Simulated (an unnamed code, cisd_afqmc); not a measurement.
Species: CH₄, charge 0, singlet. CH4 (methane, SMILES C).
B3LYP-D3(BJ)/def2-TZVP minimum from the unnamed code:
```
C
H 1 1.0892
H 1 1.0892 2 109.47
H 1 1.0892 2 109.47 3 120.00
H 1 1.0892 2 109.47 3 -120.00
```
Charge 0, spin multiplicity 1.

Atomisation energy term by term, kcal/mol (programs: unnamed code, cisd_afqmc). Radicals and triplets start from unrestricted determinants; spin-orbit coupling is neglected. Cores are frozen in correlated methods. Rows without X2C or -DK are non-relativistic. AFQMC is phaseless with a CISD trial state; ± is one standard error, without the phaseless bias. Outlying blocks are dropped, and bars are widened where a walk drifts. Over all cases where full CI ran beside it in this data, AFQMC minus full CI had a median of +0.1 mEh and passed +0.4 mEh in a tenth of the cases. CBS(X,Y): correlation extrapolated as X^-3, Hartree-Fock from the larger set (Q,5: extrapolated as (X+1)exp(-9√X)). A bracket is a step between two methods taken in the basis named. 'core' is core correlation in cc-pwCVTZ, 'X2C' scalar relativity in cc-pVTZ-DK, both at CCSD(T). For partners of very few electrons the exact lower level stands in for a higher one.

| term | basis | kcal/mol |
|---|---|---|
| Hartree-Fock | CBS(cc-pVQZ,cc-pV5Z) | 328.35 |
| CCSD correlation | CBS(cc-pVQZ,cc-pV5Z) | 87.86 |
| (T) | CBS(cc-pVQZ,cc-pV5Z) | 2.98 |
| CCSDT(Q) - CCSD(T) | cc-pVQZ | 0.01 |
| CCSDTQ - CCSDT(Q) | cc-pVDZ | 0.00 |
| core correlation | cc-pwCVTZ | 1.18 |
| scalar relativity | X2C, cc-pVTZ-DK | -0.19 |
| minus zero-point energy | B3LYP-D3(BJ)/def2-TZVP, harmonic | -27.98 |
| sum: D0 |  | 392.2 |

The step beyond CCSD(T) by other levels: CCSDTQ in cc-pVDZ 0.12; AFQMC/CISD in cc-pVDZ 0.28 ± 0.11; CCSDT(Q) in cc-pVDZ 0.13; CCSDT(Q) in cc-pVTZ 0.03 kcal/mol.
